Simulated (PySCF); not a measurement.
# C2H2N2 (N-Cyanomethanimine): the cost of one run

The runs use PySCF 2.14.0, with density-fitted response routines of our own; the level of theory stands in each step. All values are computed, except where a source is named. Atoms count from 0, in the outputs and in this text.

### Step 1. The molecule as given

6 atoms, charge 0, multiplicity 1; geometry from: MMFF94s. The atoms were then displaced at random by about 0.03 Å, so the start is not that level's minimum.

Bonds of the start (Å): C0–N1 1.19, N1–C2 1.31, C2–N3 1.30, C0–H4 1.17, C0–H5 1.14.

### Step 2. Geometry optimisation at PBE0-D3(BJ)/def2-SVP

What the job is given:

```
{"job": {"xc": "PBE0", "basis": "def2-SVP", "d3": "d3bj", "grid": 1, "shake": 0.03, "kind": "geom"}, "charge": 0, "multiplicity": 1}
C     -0.856680    -0.080380     0.138450
N      0.070710    -0.725810     0.499550
C      1.226240    -0.191640     0.207420
N      2.410620     0.303020    -0.026120
H     -0.834200     0.950310    -0.420470
H     -1.953550    -0.351520     0.304900
```

Started as:

```console
OMP_NUM_THREADS=1 python probes_run.py task.json out
```

One launch serves the whole session: the jobs run in the order shown.

Q: Estimate the wall time and peak memory of this first job on 1 thread of Arm Neoverse V2, shared host.

About 8.1 s, with a peak of 0.28 GiB.
